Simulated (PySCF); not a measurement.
BCl3. Atoms are numbered in the order given.

```xyz
4

B      0.0000     0.0000     0.0000
Cl     1.7490     0.0000     0.0000
Cl    -0.8745    -1.5147     0.0000
Cl    -0.8745     1.5147     0.0000
```
Charge 0, spin multiplicity 1.

Coordinates come from a TPSSh-D3(BJ)/def2-SVP optimisation. The isomer is the one that the SMILES or the coordinates give; other isomers of the formula were not compared.

Method: PySCF with PBE/def2-TZVPD.

Atomic charges (e):

```csv
atom,meta-Löwdin,IAO
B1,0.05,0.05
Cl2,-0.02,-0.02
Cl3,-0.02,-0.02
Cl4,-0.02,-0.02
```
